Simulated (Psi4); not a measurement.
# CH4O2 (methanediol): M06-2X/aug-cc-pVDZ

Aim: the vertical ionisation energy of CH4O2 (methanediol) at M06-2X/aug-cc-pVDZ, from 2 runs. 

Program for the calculation: Psi4 1.11.

### Step 1. Starting point

CH4O2 has 7 atoms, charge 0, and is taken as a singlet. SMILES: `OCO`. The coordinates come from a PBE0-D4/def2-TZVP relaxation. This is one conformer, not always the lowest.

Bond lengths: O1–C2 1.396 Å, C2–O3 1.396 Å, O1–H4 0.962 Å, C2–H5 1.095 Å, C2–H6 1.095 Å, O3–H7 0.962 Å. Angles: O1–C2–O3 112.9°, O1–C2–H5 112.0°, O1–C2–H6 105.2°, O3–C2–H5 105.2°, O3–C2–H6 112.0°, C2–O1–H4 107.9°, C2–O3–H7 107.9°, H5–C2–H6 109.5°.

### Step 2. The energy at M06-2X/aug-cc-pVDZ

The input, calc.in:

```
memory 2200 mb

molecule system {
  0 1
  O
  C 1 R2
  O 2 R3 1 A3
  H 1 R4 2 A4 3 D4
  H 2 R5 1 A5 4 D5
  H 2 R6 5 A6 3 D6
  H 3 R7 2 A7 6 D7

  R2 = 1.396428
  R3 = 1.396434
  A3 = 112.93141
  R4 = 0.962165
  A4 = 107.91772
  D4 = 61.70393
  R5 = 1.094946
  A5 = 111.99529
  D5 = -56.90604
  R6 = 1.094941
  A6 = 109.52101
  D6 = -120.56382
  R7 = 0.962168
  A7 = 107.91717
  D7 = -56.90652
  symmetry c1
}

set {
  basis aug-cc-pVDZ
  puream true
  e_convergence 1e-09
  d_convergence 1e-08
  scf_type pk
  dft_radial_points 99
  dft_spherical_points 590
}

energy_value, wavefunction = energy("m06-2x", return_wfn=True)
oeprop(wavefunction, "MULLIKEN_CHARGES", "QUADRUPOLE", "LOWDIN_CHARGES", title="M06-2X")
print_variables()
```

Command:

```bash
$ psi4 -n 1 calc.in calc.out
```

calc.out:

```text
Psi4 1.11 release

   => Loading Basis Set <=

    Name: AUG-CC-PVDZ
    Role: ORBITAL
    Keyword: BASIS

         ---------------------------------------------------------
                                   SCF
                              RKS Reference
                        1 Threads,   2098 MiB Core
         ---------------------------------------------------------

  ==> Geometry <==

    Molecular point group: c1
    Full point group: C1

    Geometry (in Angstrom), charge = 0, multiplicity = 1:

       Center              X                  Y                   Z               Mass
    ------------   -----------------  -----------------  -----------------  -----------------
         O            0.000000019510     0.451631809119    -1.097112519246    15.994914619570
         C            0.000000019510     0.451631809119     0.299315480754    12.000000000000
         O            0.000000019510    -0.834444729773     0.843406514009    15.994914619570
         H           -0.806106172327     0.017659664520    -1.393123452185     1.007825032230
         H           -0.891287587360     0.937778802170     0.709406014543     1.007825032230
         H            0.891284498159     1.018724233106     0.587263313281     1.007825032230
         H            0.806108409941    -1.276146427932     0.559054385577     1.007825032230

  Running in c1 symmetry.

  Rotational constants: A =      1.40799  B =      0.34383  C =      0.30470 [cm^-1]
  Rotational constants: A =  42210.40111  B =  10307.79413  C =   9134.79367 [MHz]
  Nuclear repulsion =   81.844887332254444

  Charge       = 0
  Multiplicity = 1
  Electrons    = 26
  Nalpha       = 13
  Nbeta        = 13

  ==> Algorithm <==

  SCF Algorithm Type is PK.
  DIIS enabled.
  MOM disabled.
  Fractional occupation disabled.
  Guess Type is SAD.
  Energy threshold   = 1.00e-09
  Density threshold  = 1.00e-08
  Integral threshold = 1.00e-12

  ==> Primary Basis <==

  Basis Set: AUG-CC-PVDZ
    Blend: AUG-CC-PVDZ
    Number of shells: 47
    Number of basis functions: 105
    Number of Cartesian functions: 111
    Spherical Harmonics?: true
    Max angular momentum: 2

  ==> DFT Potential <==

   => LibXC <=

    Version 7.1.2

   => Composite Functional: M06-2X <=

    Deriv               =              1
    GGA                 =           TRUE
    Meta                =           TRUE

    Exchange Hybrid     =           TRUE
    MP2 Hybrid          =          FALSE

   => Exchange Functionals <=

    1.0000   XC_HYB_MGGA_X_M06_2X

   => Exact (HF) Exchange <=

    0.5400               HF

   => Correlation Functionals <=

    1.0000   XC_MGGA_C_M06_2X

   => LibXC Density Thresholds  <==

    XC_MGGA_C_M06_2X:  1.00E-12
    XC_HYB_MGGA_X_M06_2X:  1.00E-15

   => Molecular Quadrature <=

    Radial Scheme          =       TREUTLER
    Pruning Scheme         =           NONE
    Nuclear Scheme         =       TREUTLER

    Blocking Scheme        =         OCTREE
    BS radius alpha        =              1
    Pruning alpha          =              1
    Radial Points          =             99
    Spherical Points       =            590
    Total Points           =         393245
    Total Blocks           =           2862
    Max Points             =            256
    Max Functions          =            105
    Weights Tolerance      =       1.00E-15

  ==> Integral Setup <==

  Using in-core PK algorithm.
   Calculation information:
      Number of atoms:                   7
      Number of AO shells:              47
      Number of primitives:            103
      Number of atomic orbitals:       111
      Number of basis functions:       105

      Integral cutoff                 1.00e-12
      Number of threads:                 1

  Performing in-core PK
  Using 30974790 doubles for integral storage.
  We computed 636741 shell quartets total.
  Whereas there are 636756 unique shell quartets.

  ==> DiskJK: Disk-Based J/K Matrices <==

    J tasked:                  Yes
    K tasked:                  Yes
    wK tasked:                  No
    Memory [MiB]:              927
    Schwarz Cutoff:          1E-12

  Cached 20.0% of DFT collocation blocks in 0.574 [GiB].

  Minimum eigenvalue in the overlap matrix is 5.2346540242E-04.
  Reciprocal condition number of the overlap matrix is 5.1942257654E-05.
    Using symmetric orthogonalization.

  ==> Pre-Iterations <==

  SCF Guess: Superposition of Atomic Densities via on-the-fly atomic UHF (no occupation information).

   -------------------------
    Irrep   Nso     Nmo
   -------------------------
     A        105     105
   -------------------------
    Total     105     105
   -------------------------

  ==> Iterations <==

                        Total Energy        Delta E     RMS |[F,P]|

   @RKS iter SAD:  -190.35578342118060   -1.90356e+02   0.00000e+00
   @RKS iter   1:  -190.73669380278665   -3.80910e-01   6.04437e-03 DIIS/ADIIS
   @RKS iter   2:  -190.71994714621417    1.67467e-02   6.71183e-03 DIIS/ADIIS
   @RKS iter   3:  -190.90623075996771   -1.86284e-01   4.14828e-04 DIIS/ADIIS
   @RKS iter   4:  -190.90691650499269   -6.85745e-04   1.92434e-04 DIIS/ADIIS
   @RKS iter   5:  -190.90709849035997   -1.81985e-04   3.11679e-05 DIIS
   @RKS iter   6:  -190.90710382791480   -5.33755e-06   4.12397e-06 DIIS
   @RKS iter   7:  -190.90710399117390   -1.63259e-07   9.68699e-07 DIIS
   @RKS iter   8:  -190.90710399971928   -8.54538e-09   1.67757e-07 DIIS
   @RKS iter   9:  -190.90710400003746   -3.18181e-10   2.37002e-08 DIIS
   @RKS iter  10:  -190.90710400004616   -8.69704e-12   1.03636e-08 DIIS
   @RKS iter  11:  -190.90710400004670   -5.40012e-13   4.74833e-09 DIIS
  Energy and wave function converged.

  ==> Post-Iterations <==

   Electrons on quadrature grid:
      Ntotal   =   25.9999995486 ; deviation = -4.514e-07

    Orbital Energies [Eh]
    ---------------------

    Doubly Occupied:

       1A    -19.654090     2A    -19.654082     3A    -10.646143
       4A     -1.198839     5A     -1.128240     6A     -0.773394
       7A     -0.645679     8A     -0.557045     9A     -0.543107
      10A     -0.506580    11A     -0.405578    12A     -0.397860
      13A     -0.367230

    Virtual:

      14A     -0.004251    15A      0.011160    16A      0.016880
      17A      0.032452    18A      0.065790    19A      0.074834
      20A      0.102907    21A      0.119475    22A      0.141635
      23A      0.148957    24A      0.149772    25A      0.161789
      26A      0.176615    27A      0.216353    28A      0.232105
      29A      0.240198    30A      0.242296    31A      0.255119
      32A      0.267898    33A      0.292094    34A      0.319057
      35A      0.327068    36A      0.351481    37A      0.367157
      38A      0.396779    39A      0.408534    40A      0.425570
      41A      0.471090    42A      0.475812    43A      0.499000
      44A      0.531496    45A      0.534624    46A      0.539223
      47A      0.554954    48A      0.594686    49A      0.612373
      50A      0.633978    51A      0.640361    52A      0.643724
      53A      0.732333    54A      0.804813    55A      0.822880
      56A      0.850879    57A      0.894611    58A      0.922956
      59A      1.021301    60A      1.028091    61A      1.068395
      62A      1.099439    63A      1.129099    64A      1.130355
      65A      1.230472    66A      1.340242    67A      1.361110
      68A      1.434153    69A      1.440425    70A      1.504817
      71A      1.541095    72A      1.548672    73A      1.592500
      74A      1.597331    75A      1.697121    76A      1.737729
      77A      1.818075    78A      1.863055    79A      1.914715
      80A      1.939256    81A      1.953977    82A      2.023063
      83A      2.033700    84A      2.109441    85A      2.215857
      86A      2.275096    87A      2.342866    88A      2.346363
      89A      2.476261    90A      2.547614    91A      2.599171
      92A      2.686399    93A      2.686510    94A      2.850770
      95A      2.902490    96A      3.403080    97A      3.416205
      98A      3.438437    99A      3.442728   100A      3.467273
     101A      3.480356   102A      3.549899   103A      3.594744
     104A      3.908607   105A      3.922967

    Final Occupation by Irrep:
              A
    DOCC [    13 ]
    NA   [    13 ]
    NB   [    13 ]

  @RKS Final Energy:  -190.90710400004670

   => Energetics <=

    Nuclear Repulsion Energy =             81.8448873322544443
    One-Electron Energy =                -422.9649865531346222
    Two-Electron Energy =                 161.7946403385677456
    DFT Exchange-Correlation Energy =     -11.5816451177342525
    Empirical Dispersion Energy =           0.0000000000000000
    VV10 Nonlocal Energy =                  0.0000000000000000
    Total Energy =                       -190.9071040000467008

Computation Completed

Properties will be evaluated at   0.000000,   0.000000,   0.000000 [a0]

Properties computed using the SCF density matrix

 Multipole Moments:

 ------------------------------------------------------------------------------------
     Multipole            Electronic (a.u.)      Nuclear  (a.u.)        Total (a.u.)
 ------------------------------------------------------------------------------------

 L = 1.  Multiply by 2.5417464519 to convert [e a0] to [Debye]
 Dipole X            :          0.0000006           -0.0000008           -0.0000002
 Dipole Y            :         -0.6858763            0.6525295           -0.0333467
 Dipole Z            :         -0.4545728            0.4324546           -0.0221182
 Magnitude           :                                                    0.0400152

 ------------------------------------------------------------------------------------

	total time  =         29 seconds =       0.48 minutes

Properties will be evaluated at   0.000000,   0.000000,   0.000000 [a0]

Properties computed using the M06-2X density matrix

 Multipole Moments:

 ------------------------------------------------------------------------------------
     Multipole            Electronic (a.u.)      Nuclear  (a.u.)        Total (a.u.)
 ------------------------------------------------------------------------------------

 L = 1.  Multiply by 2.5417464519 to convert [e a0] to [Debye]
 Dipole X            :          0.0000006           -0.0000008           -0.0000002
 Dipole Y            :         -0.6858763            0.6525295           -0.0333467
 Dipole Z            :         -0.4545728            0.4324546           -0.0221182
 Magnitude           :                                                    0.0400152

 L = 2.  Multiply by 1.3450342976 to convert [e a0^2] to [Debye ang]
 Quadrupole XX       :        -22.1488088           10.3146620          -11.8341467
 Quadrupole XY       :          2.0656262           -3.4668091           -1.4011830
 Quadrupole XZ       :         -3.1166893            5.2308878            2.1141985
 Quadrupole YY       :        -56.5402443           42.7530447          -13.7871996
 Quadrupole YZ       :         31.5163660          -29.4883034            2.0280626
 Quadrupole ZZ       :        -83.2067316           67.7035746          -15.5031570
 Traceless XX        :         31.8164528          -29.9424317            1.8740211
 Traceless YY        :         -2.5749827            2.4959509           -0.0790318
 Traceless ZZ        :        -29.2414701           27.4464808           -1.7949892

 ------------------------------------------------------------------------------------
  Mulliken Charges: (a.u.)
   Center  Symbol    Alpha    Beta     Spin     Total
       1     O     4.19561  4.19561  0.00000 -0.39123
       2     C     2.36076  2.36076  0.00000  1.27848
       3     O     4.19562  4.19562  0.00000 -0.39123
       4     H     0.45006  0.45006  0.00000  0.09987
       5     H     0.67394  0.67394  0.00000 -0.34788
       6     H     0.67395  0.67395  0.00000 -0.34789
       7     H     0.45006  0.45006  0.00000  0.09988

   Total alpha = 13.00000, Total beta = 13.00000, Total charge = -0.00000

  Lowdin Charges: (a.u.)
   Center  Symbol    Alpha    Beta     Spin     Total
       1     O     3.92494  3.92494  0.00000  0.15012
       2     C     3.07820  3.07820  0.00000 -0.15640
       3     O     3.92494  3.92494  0.00000  0.15012
       4     H     0.53270  0.53270  0.00000 -0.06540
       5     H     0.50326  0.50326  0.00000 -0.00652
       6     H     0.50326  0.50326  0.00000 -0.00652
       7     H     0.53270  0.53270  0.00000 -0.06540

  Total alpha = 13.00000, Total beta = 13.00000, Total charge = -0.00000

  Variable Map:
  ----------------------------------------------------------------------------
  "CURRENT ENERGY"              =>    -190.907104000047
  "CURRENT REFERENCE ENERGY"    =>    -190.907104000047
  "DD SOLVATION ENERGY"         =>       0.000000000000
  "DFT FUNCTIONAL TOTAL ENERGY" =>    -190.907104000047
  "DFT TOTAL ENERGY"            =>    -190.907104000047
  "DFT VV10 ENERGY"             =>       0.000000000000
  "DFT XC ENERGY"               =>     -11.581645117734
  "GRID ELECTRONS ALPHA"        =>      12.999999774316
  "GRID ELECTRONS BETA"         =>      12.999999774316
  "GRID ELECTRONS TOTAL"        =>      25.999999548632
  "NUCLEAR REPULSION ENERGY"    =>      81.844887332254
  "ONE-ELECTRON ENERGY"         =>    -422.964986553135
  "PCM POLARIZATION ENERGY"     =>       0.000000000000
  "PE ENERGY"                   =>       0.000000000000
  "SCF ITERATION ENERGY"        =>    -190.907104000047
  "SCF ITERATIONS"              =>      11.000000000000
  "SCF TOTAL ENERGY"            =>    -190.907104000047
  "TWO-ELECTRON ENERGY"         =>     161.794640338568
  "XC GRID RADIAL POINTS"       =>      99.000000000000
  "XC GRID SPHERICAL POINTS"    =>     590.000000000000
  "XC GRID TOTAL POINTS"        =>  393245.000000000000

  Array Variable Map:
  ----------------------------------------------------------------------------
  "CURRENT DIPOLE"              =>      -0.000000197914 ... -0.022118214930 1 by 3
  "M06-2X DIPOLE"               =>      -0.000000197914 ... -0.022118214930 1 by 3
  "M06-2X QUADRUPOLE"           =>     -11.834146724642 ... -15.503157012572 1 by 6
  "SCF DIPOLE"                  =>      -0.000000197914 ... -0.022118214930 1 by 3
  "SCF TOTAL ENERGIES"          =>    -190.355783421181 ... -190.907104000047 1 by 12

    Psi4 run time: 0:00:28.41
```

Run time: 29 s. Hardware: 1 thread of Intel Xeon 6975P-C (Granite Rapids), shared host; peak memory 1.1 GiB.

(Continued in part 2 of 2.)
